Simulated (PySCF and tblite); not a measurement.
Results of a calculation; reference values are marked as such.
C5H8, numbered as in [CH:1]#[C:2][CH2:3][CH2:4][CH3:5].

Conformers came from 90 starts (ETKDG and KDG, MMFF94s, GFN2-xTB); geometries are PBE0-D3(BJ)/def2-SVP. Free energies are B3LYP-D3(BJ)/def2-TZVP (IEF-PCM, chloroform) single points with GFN2-xTB rigid-rotor and vibrational terms (modes under about 100 cm⁻¹ blended into free rotors). Symmetry numbers and mirror images are counted. Conformers within 3 kcal/mol (GFN2-xTB free energy) were kept, 8 at most. Couplings: B3LYP/pcJ-1 (gas phase; spin-dipole term only for pairs with B, N, F, Si or P). Couplings are for ¹³C, ¹H; a prime marks the second kind of pair between the same two sets of atoms. Run with PySCF (density fitting) and tblite.

Torsions listed: C2–C3–C4–C5. Of a mirror pair one member is shown.

| conformer | shape | weight % |
| --- | --- | --- |
| 1 | 63° | 63.2 |
| 2 | 180° | 36.8 |

(1) Give the couplings in each conformer and the averages at 298.15 K (pairs that fast motion interchanges averaged).

Results:

(1) 
```json
{"coupling": "¹J(C1,C2)", "pairs": "1", "1": "196.2", "2": "197.0", "average (Hz)": "196.5"}
{"coupling": "¹J(C1,H1)", "pairs": "1", "1": "271.0", "2": "271.2", "average (Hz)": "271.1"}
{"coupling": "³J(C1,H3)", "pairs": "2", "1": "5.0", "2": "5.0", "average (Hz)": "5.0"}
{"coupling": "¹J(C2,C3)", "pairs": "1", "1": "73.9", "2": "74.8", "average (Hz)": "74.2"}
{"coupling": "²J(H1,C2)", "pairs": "1", "1": "51.8", "2": "51.9", "average (Hz)": "51.8"}
{"coupling": "²J(C2,H3)", "pairs": "2", "1": "-10.7", "2": "-10.8", "average (Hz)": "-10.8"}
{"coupling": "³J(C2,H4)", "pairs": "2", "1": "8.3", "2": "2.8", "average (Hz)": "6.3"}
{"coupling": "¹J(C3,C4)", "pairs": "1", "1": "35.2", "2": "35.7", "average (Hz)": "35.4"}
{"coupling": "³J(H1,C3)", "pairs": "1", "1": "3.8", "2": "3.8", "average (Hz)": "3.8"}
{"coupling": "¹J(C3,H3)", "pairs": "2", "1": "135.5", "2": "134.8", "average (Hz)": "135.2"}
{"coupling": "²J(C3,H4)", "pairs": "2", "1": "-3.1", "2": "-3.8", "average (Hz)": "-3.4"}
{"coupling": "³J(C3,H5)", "pairs": "3", "1": "6.4", "2": "7.1", "average (Hz)": "6.7"}
{"coupling": "¹J(C4,C5)", "pairs": "1", "1": "37.8", "2": "36.8", "average (Hz)": "37.4"}
{"coupling": "⁴J(H1,C4)", "pairs": "1", "1": "-2.1", "2": "-2.3", "average (Hz)": "-2.2"}
{"coupling": "²J(H3,C4)", "pairs": "2", "1": "-4.5", "2": "-5.0", "average (Hz)": "-4.7"}
{"coupling": "¹J(C4,H4)", "pairs": "2", "1": "133.4", "2": "134.9", "average (Hz)": "134.0"}
{"coupling": "²J(C4,H5)", "pairs": "3", "1": "-3.5", "2": "-3.4", "average (Hz)": "-3.5"}
{"coupling": "³J(H3,C5)", "pairs": "2", "1": "6.6", "2": "2.6", "average (Hz)": "5.2"}
{"coupling": "²J(H4,C5)", "pairs": "2", "1": "-3.3", "2": "-3.2", "average (Hz)": "-3.3"}
{"coupling": "¹J(C5,H5)", "pairs": "3", "1": "132.5", "2": "131.9", "average (Hz)": "132.3"}
{"coupling": "⁴J(H1,H3)", "pairs": "2", "1": "-4.1", "2": "-4.1", "average (Hz)": "-4.1"}
{"coupling": "²J(H3,H3)", "pairs": "1", "1": "-19.3", "2": "-19.0", "average (Hz)": "-19.2"}
{"coupling": "³J(H3,H4)", "pairs": "2", "1": "3.6", "2": "15.2", "average (Hz)": "7.8"}
{"coupling": "³J(H3,H4′)", "pairs": "2", "1": "9.9", "2": "4.6", "average (Hz)": "8.0"}
{"coupling": "²J(H4,H4)", "pairs": "1", "1": "-14.7", "2": "-15.1", "average (Hz)": "-14.8"}
{"coupling": "³J(H4,H5)", "pairs": "6", "1": "8.2", "2": "8.3", "average (Hz)": "8.3"}
{"coupling": "²J(H5,H5)", "pairs": "3", "1": "-14.1", "2": "-14.1", "average (Hz)": "-14.1"}
```

Only couplings over up to 4 bonds are listed; longer-range ones, if any, are left out.

Time and hardware: the run behind this (13 atoms in its input) took 72 s of wall time on one thread of Arm Neoverse V1. The host was shared with other jobs.
